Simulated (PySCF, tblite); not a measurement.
# C₆H₆: diradical character, part 3 of 4

tblite 0.8.0 and PySCF 2.14.0. Atoms count from 0. Earlier steps stand in the parts before.

## 14. Diradical character (C₆H₆ (triplet)): CASSCF and SC-NEVPT2/def2-SVP (2,2), geometry of multiplicity 3

The job: settings as JSON, then the geometry in Å.

```
{"job": {"kind": "cas", "basis": "def2-SVP", "active": "magnetic"}, "charge": 0, "high_spin_multiplicity": 3}
C      2.024125    -0.027217     0.504123
C      0.670649    -0.009400     0.164019
C     -0.207254    -1.129022     0.024497
C     -1.538240    -0.658876    -0.342288
C     -1.497952     0.699579    -0.429408
C     -0.140119     1.133083    -0.120338
H      2.595506     0.899406     0.580143
H      2.540857    -0.968113     0.700639
H      0.077675    -2.172308     0.170538
H     -2.404180    -1.298123    -0.513104
H     -2.325230     1.361915    -0.683652
H      0.206561     2.167807    -0.107321
```

Level: CASSCF and SC-NEVPT2/def2-SVP spin states, gas phase.

What it wrote:

```text
start orbitals: natural orbitals of the high-spin HF determinant (converged)
active space: 2 electrons in 2 orbitals, 20 closed; orbitals optimised for multiplicities 3 1
macro   0  E = -230.3912777201  dE =  0.000e+00  |g| = 3.736e-01
macro   1  E = -230.4183123428  dE = -2.703e-02  |g| = 2.562e-01
macro   2  E = -230.4283613585  dE = -1.005e-02  |g| = 8.383e-02
macro   3  E = -230.4307481991  dE = -2.387e-03  |g| = 4.633e-02
macro   4  E = -230.4311358241  dE = -3.876e-04  |g| = 2.148e-02
macro   5  E = -230.4312768612  dE = -1.410e-04  |g| = 9.955e-03
macro   6  E = -230.4312984419  dE = -2.158e-05  |g| = 5.078e-03
macro   7  E = -230.4313057595  dE = -7.318e-06  |g| = 1.934e-03
macro   8  E = -230.4313063656  dE = -6.061e-07  |g| = 1.034e-03
macro   9  E = -230.4313065829  dE = -2.173e-07  |g| = 4.228e-04
macro  10  E = -230.4313066173  dE = -3.439e-08  |g| = 2.008e-04
CASSCF converged, mean energy = -230.4313066173
2S+1 = 3  root 0  E(CAS) = -230.41643962  E(NEVPT2) = -231.18448368  occupations 1.000 1.000
2S+1 = 1  root 0  E(CAS) = -230.44617362  E(NEVPT2) = -231.23054947  occupations 1.812 0.188
2S+1 = 1  root 1  E(CAS) = -230.26973927  E(NEVPT2) = -231.17424085  occupations 1.001 0.999
2S+1 = 1  root 2  E(CAS) = -230.19509363  E(NEVPT2) = -231.10256762  occupations 1.812 0.188
D(spin-spin) = 0.0768 cm-1, E/D = 0.065
D(spin-orbit) = 0.0000 cm-1, D(total) = 0.0768 cm-1, E/D = 0.065
```

Run time: 14 s. Hardware: 1 thread of Intel Xeon at 2.50GHz, shared host; peak memory 0.49 GiB.

Key values:

```
                   quantity           value
                 J (CASSCF)      -3263 cm⁻¹
                 J (NEVPT2)      -5055 cm⁻¹
low less high spin (NEVPT2)  -28.9 kcal/mol
         diradical index y0            0.19
               zero-field D      0.077 cm⁻¹
```

## 15. Diradical character (C6H6 (triplet)): CASSCF and SC-NEVPT2/def2-SVP (4,4), geometry of multiplicity 3

The job, as its differences from that of step 14:

```diff
@@ -1,2 +1,2 @@
-{"job": {"kind": "cas", "basis": "def2-SVP", "active": "magnetic"}, "charge": 0, "high_spin_multiplicity": 3}
+{"job": {"kind": "cas", "basis": "def2-SVP", "active": "natural", "max": 8}, "charge": 0, "high_spin_multiplicity": 3}
 C      2.024125    -0.027217     0.504123
```

With the program's defaults for keys left out, this is: CASSCF and SC-NEVPT2/def2-SVP spin states, gas phase.

What it wrote:

```text
start orbitals: natural orbitals of the high-spin HF determinant (converged)
active space: 4 electrons in 4 orbitals, 19 closed; orbitals optimised for multiplicities 3 1
macro   0  E = -230.4596958492  dE =  0.000e+00  |g| = 1.383e-01
macro   1  E = -230.4652590598  dE = -5.563e-03  |g| = 5.808e-02
macro   2  E = -230.4676626792  dE = -2.404e-03  |g| = 3.715e-02
macro   3  E = -230.4679810383  dE = -3.184e-04  |g| = 1.518e-02
macro   4  E = -230.4680518669  dE = -7.083e-05  |g| = 5.736e-03
macro   5  E = -230.4680556414  dE = -3.775e-06  |g| = 2.311e-03
macro   6  E = -230.4680564185  dE = -7.771e-07  |g| = 5.310e-04
macro   7  E = -230.4680564706  dE = -5.203e-08  |g| = 1.762e-04
CASSCF converged, mean energy = -230.4680564706
2S+1 = 3  root 0  E(CAS) = -230.45677635  E(NEVPT2) = -231.19786605  occupations 1.926 1.000 1.000 0.074
2S+1 = 3  root 1  E(CAS) = -230.35428638  E(NEVPT2) = -231.10838042  occupations 1.868 1.037 1.000 0.095
2S+1 = 1  root 0  E(CAS) = -230.47933659  E(NEVPT2) = -231.22967463  occupations 1.893 1.809 0.227 0.071
2S+1 = 1  root 1  E(CAS) = -230.40989402  E(NEVPT2) = -231.16611820  occupations 1.950 1.000 1.000 0.050
2S+1 = 1  root 2  E(CAS) = -230.23637106  E(NEVPT2) = -231.08517108  occupations 1.806 1.544 0.597 0.053
D(spin-spin) = 0.0456 cm-1, E/D = 0.274
D(spin-orbit) = 0.0000 cm-1, D(total) = 0.0456 cm-1, E/D = 0.274
```

It took 10 s on 1 thread of Intel Xeon at 2.50GHz, shared host; peak memory 0.49 GiB.

In short:

```
                   quantity           value
                 J (CASSCF)      -2476 cm⁻¹
                 J (NEVPT2)      -3491 cm⁻¹
low less high spin (NEVPT2)  -20.0 kcal/mol
         diradical index y0            0.23
               zero-field D      0.046 cm⁻¹
```

## 16. Diradical character (C6H6 (triplet)): CASSCF and SC-NEVPT2/def2-SVP (4,4), geometry of multiplicity 3

The job, as its differences from that of step 15:

```diff
@@ -1,2 +1,2 @@
-{"job": {"kind": "cas", "basis": "def2-SVP", "active": "natural", "max": 8}, "charge": 0, "high_spin_multiplicity": 3}
+{"job": {"kind": "cas", "basis": "def2-SVP", "active": "natural", "max": 4, "thr": 0.006, "orbitals": "high"}, "charge": 0, "high_spin_multiplicity": 3}
 C      2.024125    -0.027217     0.504123
```

Level: CASSCF and SC-NEVPT2/def2-SVP spin states, gas phase.

What it wrote:

```text
start orbitals: natural orbitals of the high-spin HF determinant (converged)
active space: 4 electrons in 4 orbitals, 19 closed; orbitals optimised for multiplicities 3
macro   0  E = -230.4628889081  dE =  0.000e+00  |g| = 2.183e-02
macro   1  E = -230.4630527479  dE = -1.638e-04  |g| = 7.856e-03
macro   2  E = -230.4630794785  dE = -2.673e-05  |g| = 2.140e-03
macro   3  E = -230.4630808220  dE = -1.343e-06  |g| = 7.364e-04
macro   4  E = -230.4630810703  dE = -2.483e-07  |g| = 2.835e-04
macro   5  E = -230.4630810916  dE = -2.131e-08  |g| = 1.294e-04
CASSCF converged, mean energy = -230.4630810916
2S+1 = 3  root 0  E(CAS) = -230.46308109  E(NEVPT2) = -231.19255150  occupations 1.924 1.000 1.000 0.076
2S+1 = 3  root 1  E(CAS) = -230.32185681  E(NEVPT2) = -231.07615295  occupations 1.745 1.082 1.000 0.173
2S+1 = 1  root 0  E(CAS) = -230.45714203  E(NEVPT2) = -231.20730786  occupations 1.904 1.670 0.355 0.071
2S+1 = 1  root 1  E(CAS) = -230.41599273  E(NEVPT2) = -231.15949547  occupations 1.940 1.000 1.000 0.060
2S+1 = 1  root 2  E(CAS) = -230.23656751  E(NEVPT2) = -231.09011526  occupations 1.872 1.471 0.606 0.051
D(spin-spin) = 0.0386 cm-1, E/D = 0.076
D(spin-orbit) = 0.0000 cm-1, D(total) = 0.0386 cm-1, E/D = 0.076
```

Wall time 8.3 s (1 thread of Intel Xeon at 2.50GHz, shared host); peak memory 0.49 GiB.

J and the spin gap of this run are not to be taken as properties: the orbitals were optimised for multiplicity 3 alone, so the other state lies too high.

## 17. Diradical character (C₆H₆ (triplet)): HF/def2-SVP, geometry of multiplicity 3

The job, as its differences from that of step 16:

```diff
@@ -1,2 +1,2 @@
-{"job": {"kind": "cas", "basis": "def2-SVP", "active": "natural", "max": 4, "thr": 0.006, "orbitals": "high"}, "charge": 0, "high_spin_multiplicity": 3}
+{"job": {"kind": "bs", "xc": "HF", "basis": "def2-SVP", "rks": true, "grid": 1}, "charge": 0, "high_spin_multiplicity": 3}
 C      2.024125    -0.027217     0.504123
```

Level: HF/def2-SVP high-spin, broken-symmetry and restricted single points, gas phase.

What it wrote:

```text
high-spin state, multiplicity 3
final grid: 99480 points
cycle   1  E = -230.3455088729  dE =  1.469e+00  |g| = 3.258e-01  |ddm| = 2.603e+00
cycle   2  E = -230.4323884092  dE = -8.688e-02  |g| = 1.274e-01  |ddm| = 5.877e-01
cycle   3  E = -230.4473227488  dE = -1.493e-02  |g| = 6.321e-02  |ddm| = 2.336e-01
cycle   4  E = -230.4532051469  dE = -5.882e-03  |g| = 3.298e-02  |ddm| = 1.175e-01
cycle   5  E = -230.4564089344  dE = -3.204e-03  |g| = 1.634e-02  |ddm| = 1.049e-01
cycle   6  E = -230.4572788010  dE = -8.699e-04  |g| = 4.267e-03  |ddm| = 7.754e-02
cycle   7  E = -230.4573110242  dE = -3.222e-05  |g| = 1.710e-03  |ddm| = 1.278e-02
cycle   8  E = -230.4573161555  dE = -5.131e-06  |g| = 6.093e-04  |ddm| = 5.029e-03
cycle   9  E = -230.4573168073  dE = -6.518e-07  |g| = 2.119e-04  |ddm| = 1.854e-03
cycle  10  E = -230.4573168849  dE = -7.762e-08  |g| = 8.634e-05  |ddm| = 5.062e-04
cycle  11  E = -230.4573169000  dE = -1.515e-08  |g| = 2.978e-05  |ddm| = 2.504e-04
cycle  12  E = -230.4573169020  dE = -1.974e-09  |g| = 1.276e-05  |ddm| = 9.267e-05
converged SCF energy = -230.4573169020

broken-symmetry state, M_S = 0, start: spins of the second site flipped
final grid: 45912 points
cycle   1  E = -230.4070487404  dE = -2.651e-02  |g| = 6.112e-02  |ddm| = 2.598e-01
cycle   2  E = -230.4144185072  dE = -7.370e-03  |g| = 3.459e-02  |ddm| = 1.399e-01
cycle   3  E = -230.4179990161  dE = -3.581e-03  |g| = 1.651e-02  |ddm| = 1.356e-01
cycle   4  E = -230.4187529057  dE = -7.539e-04  |g| = 1.069e-02  |ddm| = 5.182e-02
cycle   5  E = -230.4193017187  dE = -5.488e-04  |g| = 7.953e-03  |ddm| = 4.604e-02
cycle   6  E = -230.4197255221  dE = -4.238e-04  |g| = 7.031e-03  |ddm| = 4.207e-02
cycle   7  E = -230.4199947176  dE = -2.692e-04  |g| = 7.027e-03  |ddm| = 2.633e-02
cycle   8  E = -230.4199847849  dE =  9.933e-06  |g| = 7.000e-03  |ddm| = 9.259e-04
cycle   9  E = -230.4196629257  dE =  3.219e-04  |g| = 5.117e-03  |ddm| = 4.407e-02
cycle  10  E = -230.4194920091  dE =  1.709e-04  |g| = 2.899e-03  |ddm| = 5.194e-02
cycle  11  E = -230.4194647742  dE =  2.723e-05  |g| = 1.128e-03  |ddm| = 3.340e-02
cycle  12  E = -230.4194659960  dE = -1.222e-06  |g| = 6.106e-04  |ddm| = 7.320e-03
cycle  13  E = -230.4194675941  dE = -1.598e-06  |g| = 3.891e-04  |ddm| = 3.520e-03
cycle  14  E = -230.4194680454  dE = -4.513e-07  |g| = 3.005e-04  |ddm| = 1.687e-03
cycle  15  E = -230.4194686035  dE = -5.581e-07  |g| = 2.280e-04  |ddm| = 1.699e-03
cycle  16  E = -230.4194690433  dE = -4.398e-07  |g| = 1.529e-04  |ddm| = 2.079e-03
cycle  17  E = -230.4194692575  dE = -2.142e-07  |g| = 1.020e-04  |ddm| = 1.525e-03
cycle  18  E = -230.4194693109  dE = -5.333e-08  |g| = 7.172e-05  |ddm| = 6.289e-04
cycle  19  E = -230.4194693422  dE = -3.133e-08  |g| = 5.949e-05  |ddm| = 4.494e-04
cycle  20  E = -230.4194693437  dE = -1.481e-09  |g| = 4.992e-05  |ddm| = 2.221e-04
converged SCF energy = -230.4194693437

<S^2> high spin = 2.1720, broken symmetry = 1.0491
E(HS) - E(BS) = -8306.58 cm-1
J_noodleman = 8306.58 cm-1
J_unprojected = 4153.29 cm-1
J_yamaguchi = 7397.76 cm-1

restricted closed-shell singlet
final grid: 45912 points
cycle   1  E = -230.3963605488  dE = -5.615e-02  |g| = 3.444e-01  |ddm| = 8.796e-01
cycle   2  E = -230.4173535489  dE = -2.099e-02  |g| = 2.178e-01  |ddm| = 5.946e-01
cycle   3  E = -230.4325779474  dE = -1.522e-02  |g| = 4.134e-02  |ddm| = 2.292e-01
cycle   4  E = -230.4345609704  dE = -1.983e-03  |g| = 1.955e-02  |ddm| = 1.292e-01
cycle   5  E = -230.4350020366  dE = -4.411e-04  |g| = 6.339e-03  |ddm| = 7.334e-02
cycle   6  E = -230.4350300110  dE = -2.797e-05  |g| = 2.734e-03  |ddm| = 1.874e-02
cycle   7  E = -230.4350338172  dE = -3.806e-06  |g| = 8.912e-04  |ddm| = 5.829e-03
cycle   8  E = -230.4350344431  dE = -6.258e-07  |g| = 2.549e-04  |ddm| = 2.986e-03
cycle   9  E = -230.4350344880  dE = -4.492e-08  |g| = 5.701e-05  |ddm| = 9.298e-04
cycle  10  E = -230.4350344902  dE = -2.208e-09  |g| = 1.986e-05  |ddm| = 1.465e-04
converged SCF energy = -230.4350344902
```

Wall time 8.5 s (1 thread of Intel Xeon at 2.50GHz, shared host); peak memory 0.49 GiB.

The high-spin determinant is itself spin-contaminated (⟨S²⟩ 2.17 against 2.00), which the projection doesn't allow for.

J and the spin gap of this run are not to be taken as properties: a closed-shell solution lies below the broken-symmetry one.

From this job:

```
                   quantity          value
closed shell less high spin  14.0 kcal/mol
```

## 18. Diradical character (C6H6 (triplet)): PBE0/def2-SVP, geometry of multiplicity 3

The job, as its differences from that of step 17:

```diff
@@ -1,2 +1,2 @@
-{"job": {"kind": "bs", "xc": "HF", "basis": "def2-SVP", "rks": true, "grid": 1}, "charge": 0, "high_spin_multiplicity": 3}
+{"job": {"kind": "bs", "xc": "PBE0", "basis": "def2-SVP", "rks": true, "grid": 1}, "charge": 0, "high_spin_multiplicity": 3}
 C      2.024125    -0.027217     0.504123
```

Method: PBE0/def2-SVP high-spin, broken-symmetry and restricted single points, gas phase.

What it wrote:

```text
high-spin state, multiplicity 3
final grid: 45912 points
cycle   1  E = -231.6879950054  dE = -2.442e-02  |g| = 5.909e-02  |ddm| = 6.812e-01
cycle   2  E = -231.6896871698  dE = -1.692e-03  |g| = 5.290e-02  |ddm| = 1.489e-01
cycle   3  E = -231.6913701753  dE = -1.683e-03  |g| = 1.038e-02  |ddm| = 6.888e-02
cycle   4  E = -231.6915480136  dE = -1.778e-04  |g| = 8.307e-03  |ddm| = 2.946e-02
cycle   5  E = -231.6916023620  dE = -5.435e-05  |g| = 1.660e-03  |ddm| = 1.504e-02
cycle   6  E = -231.6916046380  dE = -2.276e-06  |g| = 6.306e-04  |ddm| = 3.207e-03
cycle   7  E = -231.6916048617  dE = -2.237e-07  |g| = 3.055e-04  |ddm| = 1.106e-03
cycle   8  E = -231.6916049150  dE = -5.336e-08  |g| = 5.451e-05  |ddm| = 3.275e-04
cycle   9  E = -231.6916049175  dE = -2.443e-09  |g| = 4.341e-05  |ddm| = 1.446e-04
converged SCF energy = -231.6916049175

broken-symmetry state, M_S = 0, start: spins of the second site flipped
final grid: 45912 points
cycle   1  E = -231.6719071421  dE = -6.941e-03  |g| = 2.385e-02  |ddm| = 1.977e-01
cycle   2  E = -231.6732560354  dE = -1.349e-03  |g| = 2.033e-02  |ddm| = 9.676e-02
cycle   3  E = -231.6753468742  dE = -2.091e-03  |g| = 3.834e-02  |ddm| = 1.505e-01
cycle   4  E = -231.6752887824  dE =  5.809e-05  |g| = 3.838e-02  |ddm| = 2.291e-03
cycle   5  E = -231.6739916741  dE =  1.297e-03  |g| = 2.287e-02  |ddm| = 9.190e-02
cycle   6  E = -231.6729598544  dE =  1.032e-03  |g| = 1.537e-02  |ddm| = 1.208e-01
cycle   7  E = -231.6729242484  dE =  3.561e-05  |g| = 8.608e-03  |ddm| = 5.723e-02
cycle   8  E = -231.6729709197  dE = -4.667e-05  |g| = 3.542e-03  |ddm| = 1.098e-02
cycle   9  E = -231.6729762474  dE = -5.328e-06  |g| = 1.670e-03  |ddm| = 7.906e-03
cycle  10  E = -231.6729755184  dE =  7.290e-07  |g| = 9.362e-04  |ddm| = 4.802e-03
cycle  11  E = -231.6729759784  dE = -4.601e-07  |g| = 1.967e-04  |ddm| = 2.177e-03
cycle  12  E = -231.6729760150  dE = -3.660e-08  |g| = 6.625e-05  |ddm| = 4.420e-04
cycle  13  E = -231.6729760186  dE = -3.599e-09  |g| = 2.434e-05  |ddm| = 1.328e-04
converged SCF energy = -231.6729760186

<S^2> high spin = 2.0350, broken symmetry = 1.0086
E(HS) - E(BS) = -4088.57 cm-1
J_noodleman = 4088.57 cm-1
J_unprojected = 2044.29 cm-1
J_yamaguchi = 3983.55 cm-1

restricted closed-shell singlet
final grid: 45912 points
cycle   1  E = -231.4531681432  dE =  1.910e-01  |g| = 9.315e-01  |ddm| = 1.444e+00
cycle   2  E = -230.9126053922  dE =  5.406e-01  |g| = 1.528e+00  |ddm| = 2.663e+00
cycle   3  E = -231.7012009598  dE = -7.886e-01  |g| = 2.151e-01  |ddm| = 1.882e+00
cycle   4  E = -231.7046914699  dE = -3.491e-03  |g| = 1.840e-01  |ddm| = 4.007e-01
cycle   5  E = -231.7136227969  dE = -8.931e-03  |g| = 3.320e-02  |ddm| = 2.066e-01
cycle   6  E = -231.7139116777  dE = -2.889e-04  |g| = 6.792e-03  |ddm| = 3.457e-02
cycle   7  E = -231.7139226649  dE = -1.099e-05  |g| = 1.916e-03  |ddm| = 6.525e-03
cycle   8  E = -231.7139237636  dE = -1.099e-06  |g| = 6.037e-04  |ddm| = 2.535e-03
cycle   9  E = -231.7139238742  dE = -1.106e-07  |g| = 6.273e-05  |ddm| = 7.640e-04
cycle  10  E = -231.7139238752  dE = -9.860e-10  |g| = 3.403e-05  |ddm| = 1.221e-04
converged SCF energy = -231.7139238752
```

Run time: 34 s. Hardware: 1 thread of Intel Xeon at 2.50GHz, shared host; peak memory 0.49 GiB.

J and the spin gap of this run are not to be taken as properties: a closed-shell solution lies below the broken-symmetry one.

From this job:

```
                   quantity           value
closed shell less high spin  -14.0 kcal/mol
```

## 19. Diradical character (C₆H₆ (triplet)): BP86/def2-SVP, geometry of multiplicity 3

The job, as its differences from that of step 18:

```diff
@@ -1,2 +1,2 @@
-{"job": {"kind": "bs", "xc": "PBE0", "basis": "def2-SVP", "rks": true, "grid": 1}, "charge": 0, "high_spin_multiplicity": 3}
+{"job": {"kind": "bs", "xc": "BP86", "basis": "def2-SVP", "rks": true, "grid": 1}, "charge": 0, "high_spin_multiplicity": 3}
 C      2.024125    -0.027217     0.504123
```

Method: BP86/def2-SVP high-spin, broken-symmetry and restricted single points, gas phase.

What it wrote:

```text
high-spin state, multiplicity 3
final grid: 45912 points
cycle   1  E = -231.9568572360  dE = -4.170e-02  |g| = 8.278e-02  |ddm| = 1.097e+00
cycle   2  E = -231.9556955743  dE =  1.162e-03  |g| = 1.029e-01  |ddm| = 2.295e-01
cycle   3  E = -231.9618194265  dE = -6.124e-03  |g| = 1.127e-02  |ddm| = 1.382e-01
cycle   4  E = -231.9618778166  dE = -5.839e-05  |g| = 1.077e-02  |ddm| = 2.551e-02
cycle   5  E = -231.9619418899  dE = -6.407e-05  |g| = 2.668e-03  |ddm| = 1.418e-02
cycle   6  E = -231.9619454956  dE = -3.606e-06  |g| = 1.147e-03  |ddm| = 4.347e-03
cycle   7  E = -231.9619461529  dE = -6.573e-07  |g| = 2.571e-04  |ddm| = 1.581e-03
cycle   8  E = -231.9619461732  dE = -2.028e-08  |g| = 1.738e-04  |ddm| = 3.964e-04
cycle   9  E = -231.9619461896  dE = -1.639e-08  |g| = 4.869e-05  |ddm| = 2.704e-04
cycle  10  E = -231.9619461908  dE = -1.218e-09  |g| = 2.917e-05  |ddm| = 1.132e-04
converged SCF energy = -231.9619461908

broken-symmetry state, M_S = 0, start: spins of the second site flipped
final grid: 45912 points
cycle   1  E = -231.9498056864  dE = -4.333e-03  |g| = 2.409e-01  |ddm| = 1.007e+00
cycle   2  E = -231.2503028860  dE =  6.995e-01  |g| = 9.621e-01  |ddm| = 1.651e+00
cycle   3  E = -231.9862572979  dE = -7.360e-01  |g| = 1.147e-01  |ddm| = 1.552e+00
cycle   4  E = -231.9874077333  dE = -1.150e-03  |g| = 1.093e-01  |ddm| = 2.125e-01
cycle   5  E = -231.9937095034  dE = -6.302e-03  |g| = 3.732e-02  |ddm| = 1.219e-01
cycle   6  E = -231.9945340998  dE = -8.246e-04  |g| = 5.855e-03  |ddm| = 4.411e-02
cycle   7  E = -231.9945721335  dE = -3.803e-05  |g| = 2.478e-03  |ddm| = 1.322e-02
cycle   8  E = -231.9945712426  dE =  8.909e-07  |g| = 4.811e-03  |ddm| = 1.174e-02
cycle   9  E = -231.9945876632  dE = -1.642e-05  |g| = 9.557e-04  |ddm| = 8.068e-03
cycle  10  E = -231.9945897188  dE = -2.056e-06  |g| = 2.425e-04  |ddm| = 3.998e-03
cycle  11  E = -231.9945898899  dE = -1.712e-07  |g| = 1.818e-04  |ddm| = 1.295e-03
cycle  12  E = -231.9945899454  dE = -5.549e-08  |g| = 9.996e-05  |ddm| = 6.119e-04
cycle  13  E = -231.9945899165  dE =  2.890e-08  |g| = 8.874e-05  |ddm| = 5.563e-04
cycle  14  E = -231.9945900051  dE = -8.859e-08  |g| = 5.187e-05  |ddm| = 4.981e-04
cycle  15  E = -231.9945900266  dE = -2.153e-08  |g| = 6.287e-05  |ddm| = 5.542e-04
cycle  16  E = -231.9945899751  dE =  5.156e-08  |g| = 3.868e-05  |ddm| = 2.582e-04
cycle  17  E = -231.9945900599  dE = -8.483e-08  |g| = 4.759e-05  |ddm| = 8.873e-04
cycle  18  E = -231.9945900681  dE = -8.180e-09  |g| = 5.984e-05  |ddm| = 5.455e-04
converged SCF energy = -231.9945900681

<S^2> high spin = 2.0145, broken symmetry = 0.0000
E(HS) - E(BS) = 7164.50 cm-1
J_noodleman = -7164.50 cm-1
J_unprojected = -3582.25 cm-1
J_yamaguchi = -3556.49 cm-1

restricted closed-shell singlet
final grid: 45912 points
cycle   1  E = -231.1447226821  dE =  7.866e-01  |g| = 1.487e+00  |ddm| = 2.433e+00
cycle   2  E = -221.8858228411  dE =  9.259e+00  |g| = 4.407e+00  |ddm| = 9.490e+00
cycle   3  E = -231.6221979049  dE = -9.736e+00  |g| = 1.128e+00  |ddm| = 9.063e+00
cycle   4  E = -231.7666101804  dE = -1.444e-01  |g| = 8.623e-01  |ddm| = 1.869e+00
cycle   5  E = -231.9841267757  dE = -2.175e-01  |g| = 1.951e-01  |ddm| = 1.062e+00
cycle   6  E = -231.9849764823  dE = -8.497e-04  |g| = 1.758e-01  |ddm| = 2.734e-01
cycle   7  E = -231.9923494723  dE = -7.373e-03  |g| = 7.577e-02  |ddm| = 2.515e-01
cycle   8  E = -231.9945308636  dE = -2.181e-03  |g| = 1.271e-02  |ddm| = 1.003e-01
cycle   9  E = -231.9945862863  dE = -5.542e-05  |g| = 3.062e-03  |ddm| = 2.147e-02
cycle  10  E = -231.9945873311  dE = -1.045e-06  |g| = 2.805e-03  |ddm| = 6.650e-03
cycle  11  E = -231.9945899856  dE = -2.655e-06  |g| = 3.007e-04  |ddm| = 4.293e-03
cycle  12  E = -231.9945900764  dE = -9.084e-08  |g| = 2.309e-05  |ddm| = 5.061e-04
cycle  13  E = -231.9945900766  dE = -1.680e-10  |g| = 5.498e-06  |ddm| = 3.267e-05
converged SCF energy = -231.9945900766
```

It took 75 s on 1 thread of Intel Xeon at 2.50GHz, shared host; peak memory 0.49 GiB.

The broken-symmetry state collapsed to a closed shell, so its J has no meaning.

Key values:

```
                   quantity           value
closed shell less high spin  -20.5 kcal/mol
```

## 20. Diradical character (C₆H₆ (triplet)): CASSCF and SC-NEVPT2/def2-SVP (4,4), geometry of multiplicity 3

The job, as its differences from that of step 19:

```diff
@@ -1,2 +1,2 @@
-{"job": {"kind": "bs", "xc": "BP86", "basis": "def2-SVP", "rks": true, "grid": 1}, "charge": 0, "high_spin_multiplicity": 3}
+{"job": {"kind": "cas", "basis": "def2-SVP", "active": "natural", "max": 8, "thr": 0.05}, "charge": 0, "high_spin_multiplicity": 3}
 C      2.024125    -0.027217     0.504123
```

With the program's defaults for keys left out, this is: CASSCF and SC-NEVPT2/def2-SVP spin states, gas phase.

What it wrote:

```text
start orbitals: natural orbitals of the high-spin HF determinant (converged)
active space: 4 electrons in 4 orbitals, 19 closed; orbitals optimised for multiplicities 3 1
macro   0  E = -230.4596958492  dE =  0.000e+00  |g| = 1.383e-01
macro   1  E = -230.4652590598  dE = -5.563e-03  |g| = 5.808e-02
macro   2  E = -230.4676626792  dE = -2.404e-03  |g| = 3.715e-02
macro   3  E = -230.4679810383  dE = -3.184e-04  |g| = 1.518e-02
macro   4  E = -230.4680518669  dE = -7.083e-05  |g| = 5.736e-03
macro   5  E = -230.4680556414  dE = -3.775e-06  |g| = 2.311e-03
macro   6  E = -230.4680564185  dE = -7.771e-07  |g| = 5.310e-04
macro   7  E = -230.4680564706  dE = -5.203e-08  |g| = 1.762e-04
CASSCF converged, mean energy = -230.4680564706
2S+1 = 3  root 0  E(CAS) = -230.45677635  E(NEVPT2) = -231.19786605  occupations 1.926 1.000 1.000 0.074
2S+1 = 3  root 1  E(CAS) = -230.35428638  E(NEVPT2) = -231.10838042  occupations 1.868 1.037 1.000 0.095
2S+1 = 1  root 0  E(CAS) = -230.47933659  E(NEVPT2) = -231.22967463  occupations 1.893 1.809 0.227 0.071
2S+1 = 1  root 1  E(CAS) = -230.40989402  E(NEVPT2) = -231.16611820  occupations 1.950 1.000 1.000 0.050
2S+1 = 1  root 2  E(CAS) = -230.23637106  E(NEVPT2) = -231.08517108  occupations 1.806 1.544 0.597 0.053
D(spin-spin) = 0.0456 cm-1, E/D = 0.274
D(spin-orbit) = 0.0000 cm-1, D(total) = 0.0456 cm-1, E/D = 0.274
```

Run time: 12 s. Hardware: 1 thread of Intel Xeon at 2.50GHz, shared host; peak memory 0.49 GiB.

From this job:

```
                   quantity           value
                 J (CASSCF)      -2476 cm⁻¹
                 J (NEVPT2)      -3491 cm⁻¹
low less high spin (NEVPT2)  -20.0 kcal/mol
         diradical index y0            0.23
               zero-field D      0.046 cm⁻¹
```

[end of part 3 of 4]
